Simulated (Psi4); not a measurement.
**CAM-B3LYP/aug-cc-pVTZ run of CN− (SMILES [C-]#N)**

Aim: the vertical singlet–triplet gap of CN− at CAM-B3LYP/aug-cc-pVTZ, from 2 runs. 

Program for the calculation: Psi4 1.11.

1 further run of the same task is left out (it didn't finish).

### Step 1. Starting point

CN−: 2 atoms, total charge -1, spin state singlet. SMILES: `[C-]#N`. Geometry: relaxed at PBE0-D4/def2-TZVPD.

Bond lengths: C1–N2 1.170 Å.

### Step 2. Energy and forces at CAM-B3LYP/aug-cc-pVTZ

calc.in reads:

```
memory 1.6 GB

molecule molecule1 {
  -1 1
  C      0.94429614    -0.30556871     0.48622653
  N     -0.94429614     0.30556871    -0.48622653
  units bohr
  symmetry c1
}

set {
  basis aug-cc-pVTZ
  puream true
  e_convergence 1e-09
  d_convergence 1e-08
  scf_type pk
  dft_radial_points 99
  dft_spherical_points 590
}

gradient("cam-b3lyp")
```

Command:

```bash
$ psi4 -n 1 calc.in calc.out
```

calc.out:

```text
[...]
  Running in c1 symmetry.
[...]
  Nuclear repulsion =   19.000956390798841
[...]
  Multiplicity = 1
[...]
  Nalpha       = 7
  Nbeta        = 7
[...]
    Number of basis functions: 92
[...]
   @RKS iter   1:   -92.63878937607537   -6.78745e-01   7.16836e-03 DIIS/ADIIS
[...]
   @RKS iter  10:   -92.85131011877010   -1.26192e-11   3.43286e-09 DIIS
[...]
    Orbital Energies [Eh]
    ---------------------
    Doubly Occupied:
       1A    -14.115548     2A     -9.989026     3A     -0.704993
       4A     -0.227149     5A     -0.140282     6A     -0.140282
       7A     -0.110405
[...]
  @RKS Final Energy:   -92.85131011877010
   => Energetics <=
    Nuclear Repulsion Energy =             19.0009563907988408
    One-Electron Energy =                -166.6454906545902190
    Two-Electron Energy =                  63.8400876431710600
    DFT Exchange-Correlation Energy =      -9.0468634981497935
    Empirical Dispersion Energy =           0.0000000000000000
    VV10 Nonlocal Energy =                  0.0000000000000000
    Total Energy =                        -92.8513101187701011
[...]
 Multipole Moments:
 ------------------------------------------------------------------------------------
     Multipole            Electronic (a.u.)      Nuclear  (a.u.)        Total (a.u.)
 ------------------------------------------------------------------------------------
 L = 1.  Multiply by 2.5417464519 to convert [e a0] to [Debye]
 Dipole X            :         -0.0000000           -0.0000000           -0.0000000
 Dipole Y            :         -0.0000000            0.0000000           -0.0000000
 Dipole Z            :         -0.2284875            0.0015679           -0.2269197
 Magnitude           :                                                    0.2269197
[...]
  -Total Gradient:
     Atom            X                  Y                   Z
    ------   -----------------  -----------------  -----------------
       1       -0.000000000000     0.000000000000     0.009121566108
       2       -0.000000000000     0.000000000000    -0.009122082576
[...]
```

Run time: 14 s. Hardware: 1 thread of Intel Xeon Platinum 8488C (Sapphire Rapids), shared host; peak memory 0.73 GiB.

### Step 3. The triplet at the same level

input.inp reads:

```
memory 1.6 GB

molecule molecule1 {
  -1 3
  C
  N 1 r2

  r2 = 1.169701
  symmetry c1
  no_reorient
  no_com
}

set basis aug-cc-pVTZ
set reference uks
set puream true
set e_convergence 1e-09
set d_convergence 1e-08
set scf_type pk
set dft_radial_points 99
set dft_spherical_points 590
set maxiter 200

e_tot, wfn = gradient('cam-b3lyp', return_wfn=True)
oeprop(wfn, 'MULLIKEN_CHARGES', 'DIPOLE', 'LOWDIN_CHARGES')
```

Command:

```bash
$ psi4 -i input.inp -o input.out -n 1
```

input.out:

```text
[...]
  Running in c1 symmetry.
[...]
  Nuclear repulsion =   19.000960799503464
[...]
  Multiplicity = 3
[...]
  Nalpha       = 8
  Nbeta        = 6
[...]
    Number of basis functions: 92
[...]
   @UKS iter   1:   -92.33910257120486   -3.79057e-01   8.37129e-03 ADIIS/DIIS
[...]
   @UKS iter  25:   -92.64313059146916    8.42277e-11   6.41283e-09 DIIS
[...]
   @S^2 Observed:                2.006502416E+00
[...]
    Orbital Energies [Eh]
    ---------------------
    Alpha Occupied:
       1A    -14.221431     2A    -10.148233     3A     -0.820148
       4A     -0.362123     5A     -0.263131     6A     -0.251056
       7A     -0.241008     8A      0.081074
    Alpha Virtual:
       9A      0.170495    10A      0.187912    11A      0.188187
      12A      0.221116    13A      0.236954    14A      0.256363
      15A      0.274736    16A      0.285864    17A      0.359881
      18A      0.413653    19A      0.415190    20A      0.478563
      21A      0.509975    22A      0.517529    23A      0.570246
      24A      0.572026    25A      0.592841    26A      0.626089
[...]
  @UKS Final Energy:   -92.64313059146916
   => Energetics <=
    Nuclear Repulsion Energy =             19.0009607995034635
    One-Electron Energy =                -165.0523517931578681
    Two-Electron Energy =                  62.3804726484853234
    DFT Exchange-Correlation Energy =      -8.9722122463000868
    Empirical Dispersion Energy =           0.0000000000000000
    VV10 Nonlocal Energy =                  0.0000000000000000
    Total Energy =                        -92.6431305914691592
[...]
  -Total Gradient:
     Atom            X                  Y                   Z
    ------   -----------------  -----------------  -----------------
       1       -0.000000000000    -0.000000000000     0.035642534895
       2        0.000000000000    -0.000000000000    -0.035642124321
[...]
 Multipole Moments:
 ------------------------------------------------------------------------------------
     Multipole            Electronic (a.u.)      Nuclear  (a.u.)        Total (a.u.)
 ------------------------------------------------------------------------------------
 L = 1.  Multiply by 2.5417464519 to convert [e a0] to [Debye]
 Dipole X            :         -0.0000000            0.0000000           -0.0000000
 Dipole Y            :         -0.0000000            0.0000000           -0.0000000
 Dipole Z            :          1.3030957           -0.0015679            1.3015279
 Magnitude           :                                                    1.3015279
[...]
  Mulliken Charges: (a.u.)
   Center  Symbol    Alpha    Beta     Spin     Total
       1     C     4.54888  2.56742  1.98146 -1.11630
       2     N     3.45112  3.43258  0.01854  0.11630
   Total alpha =  8.00000, Total beta =  6.00000, Total charge = -1.00000
  Lowdin Charges: (a.u.)
   Center  Symbol    Alpha    Beta     Spin     Total
       1     C     4.17858  2.65671  1.52187 -0.83529
       2     N     3.82142  3.34329  0.47813 -0.16471
  Total alpha =  8.00000, Total beta =  6.00000, Total charge = -1.00000
[...]
```

It took 27 s on 1 thread of Intel Xeon Platinum 8488C (Sapphire Rapids), shared host; peak memory 0.73 GiB.

### Step 4. Summary of results

At CAM-B3LYP/aug-cc-pVTZ:

| quantity | value |
| --- | --- |
| singlet: total energy | -92.85131 Eh |
| singlet: HOMO energy | -3.00 eV |
| singlet: LUMO energy | 5.14 eV |
| singlet: HOMO–LUMO gap (to an unbound level, set by the basis) | 8.14 eV |
| singlet: largest force on an atom | 0.469 eV/Å |
| triplet: total energy | -92.64313 Eh |
| triplet: HOMO energy (highest over α and β) | 2.21 eV |
| triplet: ⟨S²⟩ | 2.007 |
| triplet: largest force on an atom | 1.833 eV/Å |
| vertical energy of the triplet above the singlet | 5.665 eV |

At this shape the triplet lies 5.66 eV (547 kJ/mol) above the singlet. For an anion a state so high probably lies above electron detachment. The largest force (singlet) is 0.47 eV/Å: the shape isn't a stationary point for this species at this level. The HOMO (triplet) lies at positive energy, 2.21 eV; only total energies tell whether the electron is bound.
